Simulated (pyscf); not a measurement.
Structures and frequencies: ωB97X-D3(BJ)/def2-SVP in PySCF.

Problem. For the elementary gas-phase step SnH₂ [singlet] + SnH₄ + hydrogen (H₂) → H₃Sn–SnH₃ + hydrogen (H₂) (singlet surface; H–Sn, H–H broken, Sn–Sn, H–Sn, H–H formed), what barrier and reaction energy does ωB97M-D3(BJ)/def2-TZVP give, measured from the separated reactants?

Solution. ΔE‡ = 31.1 kcal/mol, ΔE = -31.5 kcal/mol. Zero-point energy shifts the barrier by +3.4 kcal/mol. It is a multi-bond step, with an imaginary mode of 1167i cm⁻¹. On the reactant side the descent ends in an adduct with a Sn–Sn contact (not fully relaxed), 11.6 kcal/mol under the separated species and 31.6 kcal/mol under the saddle at ωB97X-D3(BJ)/def2-TZVP. What is counted as formed (Sn–Sn) is already present as a longer contact in the reactant adduct; forming that adduct is a step of its own. At ωB97X-D3(BJ)/def2-TZVP the barrier from the zero used here is 20.0 kcal/mol. One saddle was located; it need not be the lowest between these sides. Elements past Kr carry the def2 core potentials, without spin-orbit coupling.
